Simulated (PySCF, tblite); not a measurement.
# CH3BCl2O: bond homolysis, EPR parameters, part 3 of 4

tblite 0.8.0 and PySCF 2.14.0. Atoms count from 0. The steps go on from the part before.

### 21 Single point (BCl2 radical): M06-2X/def2-TZVP

Geometry: PBE0-D3(BJ)/def2-SVP.

Job settings and geometry (Å):

```
{"job": {"kind": "sp", "xc": "M06-2X", "basis": "def2-TZVP", "grid": 3}, "charge": 0, "multiplicity": 2}
B      1.338870     0.269416    -0.108748
Cl     0.940822     1.872069    -0.615504
Cl     2.946647    -0.351601     0.005513
```

Standard output:

```text
coarse grid: 17816 points
cycle   1  E = -945.2104833580  dE =  3.717e-01  |g| = 2.075e-01  |ddm| = 1.271e+00
cycle   2  E = -945.2145366230  dE = -4.053e-03  |g| = 2.359e-01  |ddm| = 5.043e-01
cycle   3  E = -945.2452381997  dE = -3.070e-02  |g| = 2.349e-02  |ddm| = 1.693e-01
cycle   4  E = -945.2461731025  dE = -9.349e-04  |g| = 8.397e-03  |ddm| = 6.470e-02
cycle   5  E = -945.2463317248  dE = -1.586e-04  |g| = 2.808e-03  |ddm| = 3.214e-02
cycle   6  E = -945.2463418520  dE = -1.013e-05  |g| = 1.126e-03  |ddm| = 5.696e-03
cycle   7  E = -945.2463437504  dE = -1.898e-06  |g| = 2.704e-04  |ddm| = 2.379e-03
final grid: 51808 points
cycle   8  E = -945.2481183223  dE = -7.123e-06  |g| = 2.556e-03  |ddm| = 9.032e-03
cycle   9  E = -945.2481190190  dE = -6.968e-07  |g| = 1.813e-03  |ddm| = 2.919e-03
cycle  10  E = -945.2481201364  dE = -1.117e-06  |g| = 2.965e-04  |ddm| = 1.410e-03
cycle  11  E = -945.2481201892  dE = -5.281e-08  |g| = 4.825e-05  |ddm| = 2.444e-04
cycle  12  E = -945.2481201933  dE = -4.122e-09  |g| = 1.969e-05  |ddm| = 7.958e-05
converged SCF energy = -945.2481201933
```

Run time: 5.5 s. Hardware: 1 thread of Arm Neoverse V1, shared host.

### 22 Relaxing the molecule with GFN2-xTB

This step treats CH₂BCl₂O radical, labelled `[CH2]OB(Cl)Cl` (the label fixes atoms and charge, not where charge and spin sit).

Job settings and geometry (Å):

```
{"job": {"kind": "relax", "xc": "GFN2-xTB", "basis": "xTB"}, "charge": 0, "multiplicity": 2}
C     -1.073600    -0.339700     0.148500
O      0.281400    -0.590400     0.184700
B      1.296800     0.230900    -0.095000
Cl     0.989400     1.913700    -0.649300
Cl     2.927700    -0.344800     0.044800
H     -1.306200     0.690400    -0.194500
H     -1.517200    -0.474600     1.144900
```

Standard output:

```text
step      E/eV     max force
  0    -478.07817    2.277
  1    -478.17304    1.499
  2    -478.28061    0.753
  3    -478.31867    0.552
  4    -478.34551    0.364
  5    -478.35651    0.407
  6    -478.37191    0.437
  7    -478.38540    0.397
  8    -478.39946    0.369
  9    -478.41313    0.394
 10    -478.42905    0.395
 11    -478.44365    0.341
 12    -478.45253    0.243
 13    -478.45755    0.222
 14    -478.46103    0.161
 15    -478.46334    0.160
 16    -478.46467    0.135
 17    -478.46556    0.107
 18    -478.46627    0.080
 19    -478.46739    0.087
 20    -478.46797    0.097
 21    -478.46923    0.114
 22    -478.47086    0.145
 23    -478.47353    0.159
 24    -478.47634    0.164
 25    -478.47842    0.128
 26    -478.47947    0.097
 27    -478.48034    0.089
 28    -478.48141    0.087
 29    -478.48204    0.090
 30    -478.48234    0.057
 31    -478.48255    0.056
 32    -478.48278    0.054
 33    -478.48306    0.049
 34    -478.48325    0.036
 35    -478.48334    0.026
 36    -478.48339    0.027
 37    -478.48345    0.028
 38    -478.48356    0.043
 39    -478.48373    0.054
 40    -478.48389    0.044
 41    -478.48398    0.020
 42    -478.48401    0.011
 43    -478.48402    0.011
 44    -478.48404    0.012
 45    -478.48405    0.008
```

Step by step: (not every step is listed)

| step | energy from step 0 (eV) | largest force (eV/Å) |
| --- | --- | --- |
| 0 | 0.0000 | 2.2770 |
| 1 | -0.0949 | 1.4987 |
| 2 | -0.2024 | 0.7530 |
| 3 | -0.2405 | 0.5523 |
| 4 | -0.2673 | 0.3638 |
| 5 | -0.2783 | 0.4073 |
| 6 | -0.2937 | 0.4368 |
| 7 | -0.3072 | 0.3974 |
| 8 | -0.3213 | 0.3695 |
| 11 | -0.3655 | 0.3407 |
| 14 | -0.3829 | 0.1611 |
| 17 | -0.3874 | 0.1073 |
| 20 | -0.3898 | 0.0967 |
| 23 | -0.3954 | 0.1592 |
| 26 | -0.4013 | 0.0973 |
| 29 | -0.4039 | 0.0902 |
| 32 | -0.4046 | 0.0538 |
| 35 | -0.4052 | 0.0261 |
| 38 | -0.4054 | 0.0428 |
| 40 | -0.4057 | 0.0442 |
| 41 | -0.4058 | 0.0201 |
| 42 | -0.4058 | 0.0112 |
| 43 | -0.4058 | 0.0115 |
| 44 | -0.4059 | 0.0119 |
| 45 | -0.4059 | 0.0078 |

Close pairs (by a distance rule), those that changed most:

| bond | before (Å) | after (Å) | change (Å) |
| --- | --- | --- | --- |
| C0–O1 | 1.378 | 1.327 | -0.051 |
| B2–Cl3 | 1.798 | 1.754 | -0.044 |
| C0–H5 | 1.110 | 1.075 | -0.035 |
| C0–H6 | 1.099 | 1.072 | -0.027 |
| O1–B2 | 1.336 | 1.339 | +0.003 |
| B2–Cl4 | 1.735 | 1.733 | -0.002 |

The end geometry stands in the next job.

### 23 Infrared spectrum with GFN2-xTB

Job settings and geometry (Å):

```
{"job": {"kind": "ir", "xc": "GFN2-xTB", "basis": "xTB"}, "charge": 0, "multiplicity": 2}
C     -1.007925    -0.143281     0.379995
O      0.292322    -0.409965     0.366138
B      1.321976     0.296142    -0.116946
Cl     1.109395     1.855081    -0.892355
Cl     2.900459    -0.397474     0.057414
H     -1.384083     0.768529    -0.048345
H     -1.633947    -0.883691     0.838181
```

Standard output:

```text
mode    cm-1     km/mol
  1     164.7      5.07
  2     167.7      0.07
  3     223.8      2.66
  4     287.2      0.40
  5     376.4      9.68
  6     428.9     58.26
  7     477.6      7.95
  8     477.8      6.91
  9     762.1    120.92
 10    1040.7     89.89
 11    1097.8     64.26
 12    1304.0     57.19
 13    1354.2      5.59
 14    3101.1      9.71
 15    3169.4      4.60
ZPE 86.331  H(298)-E 105.321  G(298)-E 4.238 kJ/mol  S 339.03 J/(mol K)
```

The strongest bands and the atoms that carry them (share of the mass-weighted mode):

| cm⁻¹ | km/mol | atoms |
| --- | --- | --- |
| 376 | 9.7 | Cl4 41 %, O1 32 %, C0 17 % |
| 429 | 58.3 | B2 45 %, H6 32 %, O1 12 % |
| 478 | 8.0 | H5 27 %, O1 23 %, Cl3 17 %, C0 13 % |
| 762 | 120.9 | B2 84 % |
| 1041 | 89.9 | B2 49 %, C0 25 %, H6 19 % |
| 1098 | 64.3 | H5 37 %, H6 22 %, C0 19 %, O1 17 % |
| 1304 | 57.2 | O1 56 %, C0 22 %, B2 19 % |
| 3101 | 9.7 | H5 73 %, H6 23 % |

### 24 Relaxing the molecule at PBE0-D3(BJ)/def2-SVP

This step treats CH2BCl2O radical, labelled `[CH2]OB(Cl)Cl` (the label fixes atoms and charge, not where charge and spin sit).

Settings changed since step 23:

```diff
@@ -1,2 +1,2 @@
-{"job": {"kind": "ir", "xc": "GFN2-xTB", "basis": "xTB"}, "charge": 0, "multiplicity": 2}
+{"job": {"xc": "PBE0", "basis": "def2-SVP", "d3": "d3bj", "grid": 1, "kind": "geom"}, "charge": 0, "multiplicity": 2}
 C     -1.007925    -0.143281     0.379995
```

Standard output:

```text
step   0  E = -1059.00273188  max force = 0.010760
step   1  E = -1059.00377928  max force = 0.004094
step   2  E = -1059.00383722  max force = 0.001181
step   3  E = -1059.00385341  max force = 0.000745
step   4  E = -1059.00386678  max force = 0.000481
step   5  E = -1059.00387981  max force = 0.000409
step   6  E = -1059.00389068  max force = 0.000196
optimisation converged
```

Wall time 27 s (1 thread of Arm Neoverse V1, shared host).

Along the way:

| step | energy from step 0 (eV) | largest force component (eV/Å) |
| --- | --- | --- |
| 0 | 0.0000 | 0.5533 |
| 1 | -0.0285 | 0.2105 |
| 2 | -0.0301 | 0.0607 |
| 3 | -0.0305 | 0.0383 |
| 4 | -0.0309 | 0.0247 |
| 5 | -0.0312 | 0.0210 |
| 6 | -0.0315 | 0.0101 |

Close pairs (by a distance rule), those that changed most:

| bond | before (Å) | after (Å) | change (Å) |
| --- | --- | --- | --- |
| C0–O1 | 1.327 | 1.347 | +0.019 |
| B2–Cl4 | 1.733 | 1.749 | +0.016 |
| C0–H6 | 1.072 | 1.088 | +0.016 |
| C0–H5 | 1.075 | 1.091 | +0.015 |
| O1–B2 | 1.339 | 1.346 | +0.007 |
| B2–Cl3 | 1.754 | 1.759 | +0.004 |

The end geometry stands in the next job.

| at the end point | value |
| --- | --- |
| point group (found at 0.08 Å tolerance) | Cs |
| rotational constants (GHz, main isotopes) | 3.850, 2.536, 1.529 |
| dipole moment (D) | 1.72 |
| ⟨S²⟩ | 0.755 |

### 25 Harmonic vibrations (CH2BCl2O radical): PBE0-D3(BJ)/def2-SVP

Job settings and geometry (Å):

```
{"job": {"xc": "PBE0", "basis": "def2-SVP", "d3": "d3bj", "grid": 2, "kind": "hessian"}, "charge": 0, "multiplicity": 2}
C     -0.989190    -0.062562     0.501856
O      0.308188    -0.416674     0.434884
B      1.308672     0.221330    -0.200107
Cl     1.029799     1.708076    -1.096940
Cl     2.912896    -0.471147    -0.116073
H     -1.323456     0.844376    -0.003685
H     -1.629874    -0.740192     1.062326
```

Standard output:

```text
coarse grid: 7752 points
cycle   1  E = -1058.8391036681  dE =  6.089e-01  |g| = 3.411e-01  |ddm| = 2.057e+00
cycle   2  E = -1058.7932472694  dE =  4.586e-02  |g| = 4.931e-01  |ddm| = 6.044e-01
cycle   3  E = -1058.8870388020  dE = -9.379e-02  |g| = 5.379e-02  |ddm| = 3.727e-01
cycle   4  E = -1058.8881311000  dE = -1.092e-03  |g| = 2.061e-02  |ddm| = 6.773e-02
cycle   5  E = -1058.8883676152  dE = -2.365e-04  |g| = 7.074e-03  |ddm| = 2.711e-02
cycle   6  E = -1058.8883976214  dE = -3.001e-05  |g| = 2.085e-03  |ddm| = 9.162e-03
cycle   7  E = -1058.8884011910  dE = -3.570e-06  |g| = 9.294e-04  |ddm| = 3.167e-03
final grid: 67864 points
cycle   8  E = -1059.0038236279  dE = -1.503e-05  |g| = 4.348e-03  |ddm| = 1.047e-02
cycle   9  E = -1059.0038141709  dE =  9.457e-06  |g| = 6.744e-03  |ddm| = 7.648e-03
cycle  10  E = -1059.0038309797  dE = -1.681e-05  |g| = 3.846e-04  |ddm| = 4.536e-03
cycle  11  E = -1059.0038310527  dE = -7.300e-08  |g| = 1.091e-04  |ddm| = 5.036e-04
cycle  12  E = -1059.0038310595  dE = -6.803e-09  |g| = 4.937e-05  |ddm| = 1.567e-04
cycle  13  E = -1059.0038310613  dE = -1.787e-09  |g| = 1.515e-05  |ddm| = 7.503e-05
cycle  14  E = -1059.0038310615  dE = -1.855e-10  |g| = 5.868e-06  |ddm| = 2.533e-05
cycle  15  E = -1059.0038310615  dE = -2.569e-11  |g| = 1.772e-06  |ddm| = 9.649e-06
converged SCF energy = -1059.0038310615

mode    cm-1
  1     148.5
  2     170.9
  3     212.8
  4     253.2
  5     262.5
  6     413.5
  7     517.9
  8     556.9
  9    1011.1
 10    1151.1
 11    1168.8
 12    1426.2
 13    1468.5
 14    3184.4
 15    3350.4
ZPE 91.495  H(298)-E 110.668  G(298)-E 8.835 kJ/mol  S 341.55 J/(mol K)
```

Run time: 1.9 min. Hardware: 1 thread of Arm Neoverse V1, shared host; peak memory 1.5 GiB.

Zero-point energy 91.50 kJ/mol (xTB gave 86.33).

### 26 Single point (CH₂BCl₂O radical): M06-2X/def2-TZVP

Geometry: PBE0-D3(BJ)/def2-SVP.

Settings changed since step 25:

```diff
@@ -1,2 +1,2 @@
-{"job": {"xc": "PBE0", "basis": "def2-SVP", "d3": "d3bj", "grid": 2, "kind": "hessian"}, "charge": 0, "multiplicity": 2}
+{"job": {"kind": "sp", "xc": "M06-2X", "basis": "def2-TZVP", "grid": 3}, "charge": 0, "multiplicity": 2}
 C     -0.989190    -0.062562     0.501856
```

Standard output:

```text
coarse grid: 33120 points
cycle   1  E = -1059.7858357951  dE =  7.772e-01  |g| = 3.610e-01  |ddm| = 1.548e+00
cycle   2  E = -1059.7836984593  dE =  2.137e-03  |g| = 4.093e-01  |ddm| = 4.468e-01
cycle   3  E = -1059.8439951311  dE = -6.030e-02  |g| = 4.054e-02  |ddm| = 2.061e-01
cycle   4  E = -1059.8446299186  dE = -6.348e-04  |g| = 2.225e-02  |ddm| = 4.038e-02
cycle   5  E = -1059.8448901679  dE = -2.602e-04  |g| = 6.301e-03  |ddm| = 1.991e-02
cycle   6  E = -1059.8449225420  dE = -3.237e-05  |g| = 2.916e-03  |ddm| = 7.265e-03
cycle   7  E = -1059.8449304214  dE = -7.879e-06  |g| = 1.114e-03  |ddm| = 3.188e-03
final grid: 99624 points
cycle   8  E = -1059.8468249967  dE = -1.127e-05  |g| = 2.802e-03  |ddm| = 1.282e-02
cycle   9  E = -1059.8468258110  dE = -8.143e-07  |g| = 2.250e-03  |ddm| = 3.404e-03
cycle  10  E = -1059.8468276716  dE = -1.861e-06  |g| = 4.448e-04  |ddm| = 1.680e-03
cycle  11  E = -1059.8468277730  dE = -1.014e-07  |g| = 1.520e-04  |ddm| = 3.102e-04
cycle  12  E = -1059.8468277969  dE = -2.387e-08  |g| = 7.434e-05  |ddm| = 2.196e-04
cycle  13  E = -1059.8468278007  dE = -3.846e-09  |g| = 2.337e-05  |ddm| = 7.275e-05
converged SCF energy = -1059.8468278007
```

It took 24 s on 1 thread of Arm Neoverse V1, shared host; peak memory 0.79 GiB.

### 27 Relaxing the molecule with GFN2-xTB

This step treats BCl₂O radical, labelled `[O]B(Cl)Cl` (the label fixes atoms and charge, not where charge and spin sit).

Job settings and geometry (Å):

```
{"job": {"kind": "relax", "xc": "GFN2-xTB", "basis": "xTB"}, "charge": 0, "multiplicity": 2}
O      0.308400    -0.605200     0.202400
B      1.268700     0.247100    -0.121200
Cl     1.009300     1.891500    -0.625500
Cl     2.928400    -0.326300     0.012800
```

Standard output:

```text
step      E/eV     max force
  0    -392.03118    3.778
  1    -392.20006    1.485
  2    -392.21582    0.671
  3    -392.22523    0.557
  4    -392.24727    0.390
  5    -392.25334    0.462
  6    -392.27496    0.647
  7    -392.30440    0.771
  8    -392.33869    0.890
  9    -392.36456    0.396
 10    -392.37416    0.237
 11    -392.37582    0.211
 12    -392.38300    0.115
 13    -392.38554    0.105
 14    -392.38682    0.150
 15    -392.38872    0.197
 16    -392.39029    0.560
 17    -392.39412    0.239
 18    -392.39755    0.216
 19    -392.39325    0.983
 20    -392.40638    0.224
 21    -392.40890    0.195
 22    -392.41028    0.051
 23    -392.41047    0.069
 24    -392.41052    0.039
 25    -392.41054    0.004
```

Step by step: (the energy doesn't fall at every step)

| step | energy from step 0 (eV) | largest force (eV/Å) |
| --- | --- | --- |
| 0 | 0.0000 | 3.7776 |
| 1 | -0.1689 | 1.4849 |
| 2 | -0.1846 | 0.6710 |
| 3 | -0.1941 | 0.5565 |
| 4 | -0.2161 | 0.3898 |
| 5 | -0.2222 | 0.4624 |
| 6 | -0.2438 | 0.6472 |
| 7 | -0.2732 | 0.7714 |
| 8 | -0.3075 | 0.8899 |
| 9 | -0.3334 | 0.3959 |
| 10 | -0.3430 | 0.2368 |
| 11 | -0.3446 | 0.2112 |
| 12 | -0.3518 | 0.1153 |
| 13 | -0.3544 | 0.1052 |
| 14 | -0.3556 | 0.1503 |
| 15 | -0.3575 | 0.1972 |
| 16 | -0.3591 | 0.5604 |
| 17 | -0.3629 | 0.2389 |
| 18 | -0.3664 | 0.2155 |
| 19 | -0.3621 | 0.9825 |
| 20 | -0.3752 | 0.2235 |
| 21 | -0.3777 | 0.1947 |
| 22 | -0.3791 | 0.0513 |
| 23 | -0.3793 | 0.0692 |
| 24 | -0.3793 | 0.0387 |
| 25 | -0.3794 | 0.0037 |

Close pairs (by a distance rule), those that changed most:

| bond | before (Å) | after (Å) | change (Å) |
| --- | --- | --- | --- |
| B1–Cl2 | 1.739 | 1.863 | +0.124 |
| O0–B1 | 1.324 | 1.210 | -0.114 |
| B1–Cl3 | 1.761 | 1.863 | +0.102 |

The final coordinates are the input of the step that follows.

### 28 Infrared spectrum with GFN2-xTB

Job settings and geometry (Å):

```
{"job": {"kind": "ir", "xc": "GFN2-xTB", "basis": "xTB"}, "charge": 0, "multiplicity": 2}
O      0.183335    -0.650501     0.217801
B      1.105846     0.084569    -0.052760
Cl     1.263587     1.851510    -0.623301
Cl     2.961976    -0.078508    -0.073106
```

Standard output:

```text
mode    cm-1     km/mol
  1     197.5      2.25
  2     209.3     13.29
  3     293.8     54.27
  4     386.2     41.45
  5     420.2      0.15
  6    1795.9    142.06
ZPE 19.756  H(298)-E 35.326  G(298)-E -56.222 kJ/mol  S 307.05 J/(mol K)
```

The strongest bands and the atoms that carry them (share of the mass-weighted mode):

| cm⁻¹ | km/mol | atoms |
| --- | --- | --- |
| 198 | 2.2 | Cl3 38 %, Cl2 37 %, O0 14 %, B1 11 % |
| 209 | 13.3 | B1 68 %, Cl2 16 %, Cl3 15 % |
| 294 | 54.3 | O0 53 %, B1 18 %, Cl3 14 %, Cl2 14 % |
| 386 | 41.5 | B1 82 %, O0 15 % |
| 420 | 0.1 | O0 27 %, Cl3 26 %, Cl2 26 %, B1 20 % |
| 1796 | 142.1 | B1 58 %, O0 42 % |

### 29 Optimising the geometry at PBE0-D3(BJ)/def2-SVP

This step treats BCl2O radical, labelled `[O]B(Cl)Cl` (the label fixes atoms and charge, not where charge and spin sit).

Job settings and geometry (Å):

```
{"job": {"xc": "PBE0", "basis": "def2-SVP", "d3": "d3bj", "grid": 1, "kind": "geom"}, "charge": 0, "multiplicity": 2}
O      0.183335    -0.650501     0.217801
B      1.105846     0.084569    -0.052760
Cl     1.263587     1.851510    -0.623301
Cl     2.961976    -0.078508    -0.073106
```

Standard output:

```text
step   0  E = -1019.70809041  max force = 0.013285
step   1  E = -1019.70820945  max force = 0.013502
step   2  E = -1019.70883995  max force = 0.002329
step   3  E = -1019.70886513  max force = 0.000606
step   4  E = -1019.70887106  max force = 0.000334
optimisation converged
```

It took 12 s on 1 thread of Arm Neoverse V1, shared host.

The steps of the relaxation:

| step | energy from step 0 (eV) | largest force component (eV/Å) |
| --- | --- | --- |
| 0 | 0.0000 | 0.6831 |
| 1 | -0.0032 | 0.6943 |
| 2 | -0.0204 | 0.1198 |
| 3 | -0.0211 | 0.0312 |
| 4 | -0.0212 | 0.0172 |

Distances of close pairs at the start and the end, largest changes first:

| bond | before (Å) | after (Å) | change (Å) |
| --- | --- | --- | --- |
| B1–Cl2 | 1.863 | 1.890 | +0.026 |
| B1–Cl3 | 1.863 | 1.889 | +0.025 |
| O0–B1 | 1.210 | 1.217 | +0.007 |

The end geometry stands in the next job.

| at the end point | value |
| --- | --- |
| point group (found at 0.08 Å tolerance) | C2v |
| rotational constants (GHz, main isotopes) | 5.317, 4.287, 2.374 |
| dipole moment (D) | 3.56 |
| ⟨S²⟩ | 0.753 |

### 30 Harmonic vibrations (BCl2O radical): PBE0-D3(BJ)/def2-SVP

Job settings and geometry (Å):

```
{"job": {"xc": "PBE0", "basis": "def2-SVP", "d3": "d3bj", "grid": 2, "kind": "hessian"}, "charge": 0, "multiplicity": 2}
O      0.157280    -0.666989     0.231988
B      1.086477     0.069125    -0.045298
Cl     1.292809     1.815788    -0.735906
Cl     2.972235    -0.014623     0.019617
```

Standard output:

```text
coarse grid: 5424 points
cycle   1  E = -1019.4233548509  dE =  5.209e-01  |g| = 6.275e-01  |ddm| = 1.760e+00
cycle   2  E = -1017.9368800447  dE =  1.486e+00  |g| = 1.780e+00  |ddm| = 1.934e+00
cycle   3  E = -1019.5834080535  dE = -1.647e+00  |g| = 1.452e-01  |ddm| = 1.717e+00
cycle   4  E = -1019.5939721498  dE = -1.056e-02  |g| = 7.872e-02  |ddm| = 2.456e-01
cycle   5  E = -1019.5972608885  dE = -3.289e-03  |g| = 1.115e-02  |ddm| = 8.949e-02
cycle   6  E = -1019.5973281957  dE = -6.731e-05  |g| = 3.344e-03  |ddm| = 1.600e-02
cycle   7  E = -1019.5973347431  dE = -6.547e-06  |g| = 6.639e-04  |ddm| = 4.588e-03
final grid: 45912 points
cycle   8  E = -1019.7088366586  dE = -4.734e-06  |g| = 7.042e-03  |ddm| = 1.091e-02
cycle   9  E = -1019.7087674433  dE =  6.922e-05  |g| = 1.503e-02  |ddm| = 1.544e-02
cycle  10  E = -1019.7088570120  dE = -8.957e-05  |g| = 2.367e-04  |ddm| = 1.031e-02
cycle  11  E = -1019.7088571228  dE = -1.109e-07  |g| = 1.778e-04  |ddm| = 9.645e-04
cycle  12  E = -1019.7088572088  dE = -8.597e-08  |g| = 1.088e-04  |ddm| = 7.400e-04
cycle  13  E = -1019.7088573066  dE = -9.784e-08  |g| = 8.795e-05  |ddm| = 9.646e-04
cycle  14  E = -1019.7088574401  dE = -1.334e-07  |g| = 6.940e-05  |ddm| = 1.482e-03
cycle  15  E = -1019.7088577569  dE = -3.169e-07  |g| = 4.951e-05  |ddm| = 5.226e-03
cycle  16  E = -1019.7088578413  dE = -8.436e-08  |g| = 2.174e-05  |ddm| = 4.002e-03
cycle  17  E = -1019.7088578425  dE = -1.201e-09  |g| = 6.337e-06  |ddm| = 3.504e-04
cycle  18  E = -1019.7088578427  dE = -1.526e-10  |g| = 3.954e-06  |ddm| = 5.953e-05
cycle  19  E = -1019.7088578427  dE = -9.322e-12  |g| = 1.662e-06  |ddm| = 6.078e-05
converged SCF energy = -1019.7088578427

mode    cm-1
  1     270.8
  2     282.5
  3     370.9
  4     427.3
  5     507.5
  6    1900.6
ZPE 22.487  H(298)-E 36.978  G(298)-E -52.277 kJ/mol  S 299.36 J/(mol K)
```

Run time: 31 s. Hardware: 1 thread of Arm Neoverse V1, shared host; peak memory 0.96 GiB.

Zero-point energy 22.49 kJ/mol (xTB gave 19.76).

### 31 Single point (BCl2O radical): M06-2X/def2-TZVP

Geometry: PBE0-D3(BJ)/def2-SVP.

Job settings and geometry (Å):

```
{"job": {"kind": "sp", "xc": "M06-2X", "basis": "def2-TZVP", "grid": 3}, "charge": 0, "multiplicity": 2}
O      0.157280    -0.666989     0.231988
B      1.086477     0.069125    -0.045298
Cl     1.292809     1.815788    -0.735906
Cl     2.972235    -0.014623     0.019617
```

Standard output:

```text
coarse grid: 22992 points
cycle   1  E = -1020.3103967625  dE =  5.880e-01  |g| = 6.203e-01  |ddm| = 1.408e+00
cycle   2  E = -1019.4400684779  dE =  8.703e-01  |g| = 1.480e+00  |ddm| = 1.178e+00
cycle   3  E = -1020.4582747627  dE = -1.018e+00  |g| = 1.846e-01  |ddm| = 1.047e+00
cycle   4  E = -1020.4756692257  dE = -1.739e-02  |g| = 7.429e-02  |ddm| = 1.561e-01
cycle   5  E = -1020.4783435420  dE = -2.674e-03  |g| = 1.078e-02  |ddm| = 5.585e-02
cycle   6  E = -1020.4784159629  dE = -7.242e-05  |g| = 4.144e-03  |ddm| = 1.219e-02
cycle   7  E = -1020.4784264916  dE = -1.053e-05  |g| = 1.441e-03  |ddm| = 4.256e-03
cycle   8  E = -1020.4784291930  dE = -2.701e-06  |g| = 5.456e-04  |ddm| = 2.289e-03
final grid: 65888 points
cycle   9  E = -1020.4808698467  dE = -8.586e-06  |g| = 2.012e-03  |ddm| = 9.693e-03
cycle  10  E = -1020.4808710045  dE = -1.158e-06  |g| = 1.380e-03  |ddm| = 2.652e-03
cycle  11  E = -1020.4808718336  dE = -8.291e-07  |g| = 2.680e-04  |ddm| = 1.174e-03
cycle  12  E = -1020.4808720566  dE = -2.230e-07  |g| = 2.159e-04  |ddm| = 6.406e-04
cycle  13  E = -1020.4808723009  dE = -2.443e-07  |g| = 1.689e-04  |ddm| = 8.560e-04
cycle  14  E = -1020.4808724920  dE = -1.910e-07  |g| = 1.048e-04  |ddm| = 8.474e-04
cycle  15  E = -1020.4808727235  dE = -2.316e-07  |g| = 4.619e-05  |ddm| = 1.889e-03
cycle  16  E = -1020.4808727440  dE = -2.045e-08  |g| = 2.215e-05  |ddm| = 5.457e-04
cycle  17  E = -1020.4808727462  dE = -2.224e-09  |g| = 1.020e-05  |ddm| = 1.674e-04
converged SCF energy = -1020.4808727462
```

Run time: 14 s. Hardware: 1 thread of Arm Neoverse V1, shared host.

[end of part 3 of 4]
